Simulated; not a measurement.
One start relaxed at several levels (unnamed code in def2-TZVP; correlated levels with the program's default frozen cores; the program runs unrestricted): [C2H3]+, multiplicity 3.

```xyz
5

C      0.8172    -0.0998     0.0064
C     -0.4465     0.0414     0.0137
H      1.8397    -0.2372     0.0648
H     -1.0036     0.9998    -0.0162
H     -1.2067    -0.7041    -0.0687
```
Charge +1, spin multiplicity 3.

MP2 started from a stationary point reached with r2SCANh/def2-TZVP; CCSD(T) started from a stationary point reached with r2SCANh/def2-TZVP. Bonds are judged by distance (1.2 times the sum of covalent radii, 1.32 for bridging hydrogen, 1.5 where pieces are held stiffly; atoms across a flat four-ring of two O, N, S or halogen bridges, and doubly bridged s-block atoms, are not joined).

The multiplicity alone is fixed; the levels may sit in different spatial states.

```csv
level,first stationary point,lowering from it (kcal/mol),final structure,point group,C–C bonds (Å),C–H bonds (Å),lowest mode (cm⁻¹),"rough cost (core-s, shared machine)"
r2SCANh,minimum,0.0,same bonds,Cs,1.387,1.086 to 1.093,738,70
CAM-B3LYP,minimum,0.0,same bonds,Cs,1.383,1.087 to 1.093,727,50
MP2,minimum,0.0,same bonds,Cs,1.391,1.086 to 1.091,763,60 (from a pre-relaxed start)
CCSD(T),minimum,0.0,same bonds,Cs,…,…,…,900 (from a pre-relaxed start)
```

Task: Estimate the withheld CCSD(T) entries.

Result: 
- CCSD(T), C–C bonds (Å): 1.395
- CCSD(T), C–H bonds (Å): 1.090 to 1.095
- CCSD(T), lowest mode (cm⁻¹): 745

r2SCANh: At this level the state lies 37.7 kcal/mol above the end found at multiplicity 1 (the open vinyl form, H2C=CH+).
r2SCANh: At the end point <S²> = 2.01.
CAM-B3LYP: At this level the state lies 42.8 kcal/mol above the end found at multiplicity 1 (the open vinyl form).
CAM-B3LYP: At the end point <S²> = 2.00.
MP2: At this level the state lies 52.7 kcal/mol above the end found at multiplicity 1. That end is a different structure from the other levels' singlet: at MP2 the open vinyl form is a saddle (133i cm⁻¹) and was followed downhill, so this gap does not compare directly with the others.
MP2, CCSD(T): At the end point <S²> of the reference = 2.01.
CCSD(T): At this level the state lies 45.4 kcal/mol above the end found at multiplicity 1 (the open vinyl form, a local minimum, not the H-bridged form).
